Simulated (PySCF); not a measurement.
# HF/ma-def2-SVP run of [C2HClN3]− (SMILES Clc1cnn[n-]1)

What is the vertical singlet–triplet gap of [C2HClN3]− at HF/ma-def2-SVP? The job is set up through a Python script.

Program for the calculation: PySCF 2.14.0.

## 1. Starting point

The species is [C2HClN3]− (7 atoms), meant as a singlet with charge -1. SMILES: `Clc1cnn[n-]1`. The coordinates come from a GFN2-xTB relaxation.

Bond lengths: Cl1–C2 1.729 Å, C2–C3 1.386 Å, C3–N4 1.339 Å, N4–N5 1.319 Å, C2–N6 1.335 Å, N5–N6 1.316 Å, C3–H7 1.075 Å. Angles: Cl1–C2–C3 127.9°, Cl1–C2–N6 123.0°, C3–C2–N6 109.0°, C2–C3–N4 105.8°, C3–N4–N5 107.5°, N4–N5–N6 112.1°, C2–N6–N5 105.7°, C2–C3–H7 130.4°, N4–C3–H7 123.8°.

## 2. The energy at HF/ma-def2-SVP

Contents of calc.py:

```python
from pyscf import gto

system = gto.M(
    atom='''
Cl  -1.521990  -1.279320   1.339330
C   -0.583280  -0.235410   0.330200
C    0.765310  -0.331100   0.026770
N    1.029030   0.699040  -0.787030
N   -0.095010   1.367840  -0.956050
N   -1.095360   0.828500  -0.292950
H    1.501310  -1.049560   0.339720
''',
    verbose=3,
    basis='ma-def2-svp',
    max_memory=1860,
    spin=0,
    charge=-1,
)

calc0 = system.RHF()
calc0.conv_tol = 1e-10
calc0.kernel()
if not calc0.converged:
    calc0 = calc0.newton().run(calc0.mo_coeff, calc0.mo_occ)

e_final = calc0.e_tot
print(f'total energy: {e_final:.8f} hartree')
```

Command:

```
OMP_NUM_THREADS=1 python calc.py
```

The program printed:

```text
converged SCF energy = -698.80810677023
total energy: -698.80810677 hartree
```

It took 3.6 s on 1 thread of Arm Neoverse V1, shared host; peak memory 0.28 GiB.

## 3. The triplet, same level

Contents of input.py:

```python
from pyscf import gto, scf

mol = gto.Mole()
mol.atom = '''
Cl      -1.521990      -1.279320       1.339330
C       -0.583280      -0.235410       0.330200
C        0.765310      -0.331100       0.026770
N        1.029030       0.699040      -0.787030
N       -0.095010       1.367840      -0.956050
N       -1.095360       0.828500      -0.292950
H        1.501310      -1.049560       0.339720
'''
mol.spin = 2
mol.basis = 'ma-def2-svp'
mol.max_memory = 1860
mol.verbose = 4
mol.charge = -1
mol.build()

calc0 = scf.UHF(mol)
calc0.conv_tol = 1e-10
calc0.kernel()
if not calc0.converged:
    calc0 = calc0.newton().run(calc0.mo_coeff, calc0.mo_occ)

e_final = calc0.e_tot
print('Final energy', e_final)
```

Command:

```
OMP_NUM_THREADS=1 python input.py
```

The program printed:

```text
PySCF version 2.14.0

[INPUT] num. atoms = 7
[INPUT] num. electrons = 52
[INPUT] charge = -1
[INPUT] spin (= nelec alpha-beta = 2S) = 2
[INPUT] symmetry False subgroup None
[INPUT] Mole.unit = angstrom
[INPUT] Symbol           X                Y                Z      unit          X                Y                Z       unit  Magmom
[INPUT]  1 Cl    -1.521990000000  -1.279320000000   1.339330000000 AA   -2.876144264327  -2.417564425679   2.530966890414 Bohr   0.0
[INPUT]  2 C     -0.583280000000  -0.235410000000   0.330200000000 AA   -1.102239453936  -0.444860426984   0.623987566331 Bohr   0.0
[INPUT]  3 C      0.765310000000  -0.331100000000   0.026770000000 AA    1.446226300391  -0.625688319843   0.050587968355 Bohr   0.0
[INPUT]  4 N      1.029030000000   0.699040000000  -0.787030000000 AA    1.944584873961   1.320994150116  -1.487271151816 Bohr   0.0
[INPUT]  5 N     -0.095010000000   1.367840000000  -0.956050000000 AA   -0.179542879095   2.584842982225  -1.806672661390 Bohr   0.0
[INPUT]  6 N     -1.095360000000   0.828500000000  -0.292950000000 AA   -2.069930407804   1.565638094202  -0.553595268191 Bohr   0.0
[INPUT]  7 H      1.501310000000  -1.049560000000   0.339720000000 AA    2.837064728071  -1.983380951299   0.641977759037 Bohr   0.0

[... 27 lines left out ...]
WARN: HOMO 0.0667136666901657 >= LUMO -0.207747527208325
[... 130 lines left out ...]
converged SCF energy = -698.649652048001  <S^2> = 2.1950168  2S+1 = 3.1273099
Final energy -698.6496520480008
```

Wall time 9.6 s (1 thread of Arm Neoverse V1, shared host); peak memory 0.27 GiB.

## 4. What came out

Level: HF/ma-def2-SVP.

| quantity | value |
| --- | --- |
| singlet: total energy | -698.80811 Eh |
| singlet: HOMO energy | -4.30 eV |
| singlet: LUMO energy | 5.35 eV |
| singlet: HOMO–LUMO gap (to an unbound level, set by the basis) | 9.65 eV |
| triplet: total energy | -698.64965 Eh |
| triplet: HOMO energy (highest over α and β) | -0.33 eV |
| triplet: LUMO energy (lowest over α and β) | 5.24 eV |
| triplet: ⟨S²⟩ | 2.195 |
| vertical energy of the triplet above the singlet | 4.312 eV |

At this shape the triplet lies 4.31 eV (99 kcal/mol) above the singlet. For an anion a state so high probably lies above electron detachment. ⟨S²⟩ (triplet) is 2.20 where a pure triplet has 2.00: the reference is spin-contaminated.
